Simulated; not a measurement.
This geometry of C$_{2}$H$_{5}$NOS (10 atoms, charge 0, multiplicity 1) is a first-order saddle point.

Theory: RKS B3LYP-D4/6-31G* in the program.

```xyz
10
Properties=species:S:1:pos:R:3
N -1.284 -0.050 0.255
C 0.122 -0.365 0.028
S 1.077 -0.277 1.604
C 0.777 0.612 -0.954
O 1.029 1.763 -0.677
H -1.369 0.928 0.529
H -1.824 -0.185 -0.601
H 0.184 -1.379 -0.377
H 0.426 -1.313 2.175
H 0.947 0.214 -1.980
```

**Question.** Which two structures does it join? (They come from a converged band through this point; their orientation in space is the band's.)

**Answer.** No bond is made or broken. The dihedral S3–C2–C4–H10 goes from 58 to -178°.

Image 0:

```xyz
10
Properties=species:S:1:pos:R:3
N -1.280 0.007 0.351
C 0.068 -0.356 -0.012
S 1.167 -0.467 1.483
C 0.774 0.603 -0.971
O 0.251 1.613 -1.381
H -1.286 0.976 0.669
H -1.865 -0.018 -0.485
H 0.062 -1.347 -0.485
H 0.389 -1.372 2.111
H 1.802 0.311 -1.276
```

Image 6:

```xyz
10
Properties=species:S:1:pos:R:3
N -1.260 -0.103 0.250
C 0.157 -0.368 0.022
S 1.114 -0.289 1.589
C 0.768 0.629 -0.958
O 1.704 1.359 -0.731
H -1.395 0.852 0.578
H -1.800 -0.229 -0.606
H 0.239 -1.370 -0.417
H 0.334 -1.202 2.206
H 0.222 0.671 -1.929
```

**Question.** How far does it lie above each of them?

**Answer.** 13.0 kJ/mol above the first and 5.6 kJ/mol above the second. This is the barrier of this one path; another mechanism may lie lower.

Run time: 3.8 min on 1 thread of Arm Neoverse V1, with other jobs on the host, peak memory 0.18 GiB.
